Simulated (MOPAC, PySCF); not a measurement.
C$_{5}$H$_{5}$N, SMILES `c1ccncc1`, neutral singlet in the gas phase. 

Z-matrix (Å, degrees):
```
C
H 1 1.1010
C 1 1.4024 2 120.76
H 3 1.1005 1 121.23 2 0.00
C 1 1.4024 2 120.76 3 -180.00
H 5 1.1005 1 121.23 2 0.00
C 5 1.4053 6 120.36 1 180.00
N 7 1.3428 5 123.68 6 -180.00
C 8 1.3428 7 117.37 5 0.00
H 7 1.1053 8 116.31 9 -180.00
H 9 1.1053 8 116.31 7 -180.00
```
Charge 0, multiplicity 1.

All levels are single points at this geometry (PBE-D3(BJ)/def2-SVP); Pople sets use spherical d functions. Orbital energies aren't observables, and empty levels follow the basis.

HF/STO-3G in PySCF gives dipole (D) = 2.05.

**Question.** Estimate the dipole (D) from each of these levels: PBE-D3(BJ)/def2-TZVP in PySCF; B3LYP/3-21G in PySCF; B3LYP/6-311+G** in PySCF; HF/3-21G in PySCF; HF/6-31G* in PySCF; PM3 in MOPAC; PM6 in MOPAC; PM7 in MOPAC.

**Answer.** 
| level | dipole (D) |
|---|---|
| PBE-D3(BJ)/def2-TZVP in PySCF | 2.17 |
| B3LYP/3-21G in PySCF | 2.25 |
| B3LYP/6-311+G** in PySCF | 2.37 |
| HF/3-21G in PySCF | 2.45 |
| HF/6-31G* in PySCF | 2.35 |
| PM3 in MOPAC | 1.99 |
| PM6 in MOPAC | 2.36 |
| PM7 in MOPAC | 2.43 |
